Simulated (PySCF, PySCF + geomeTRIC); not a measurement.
Another site gives an ion 54404.25 eV lower (`O=[CH][GeH3]`) at the level PBE-D3(BJ)/def2-TZVP // TPSSh-D3(BJ)/def2-TZVP (PySCF).

A geometry relaxed with TPSSh-D3(BJ)/def2-TZVP (PySCF + geomeTRIC), charge 0, multiplicity 1:

```xyz
10

H      1.9776    -0.5235    -0.0993
H     -1.4830     0.3616     1.1847
C     -1.3689     0.3183     0.0773
C      1.1276     0.0930     0.1977
H      1.0852     0.1036     1.2900
O     -2.1629     0.8805    -0.6374
H      1.3104     1.1137    -0.1449
C     -0.1726    -0.4606    -0.4012
H     -0.1547    -0.4464    -1.4921
H     -0.3064    -1.4988    -0.0710
```

Problem. Write the SMILES of this molecule.

Solution. `CCC=O`
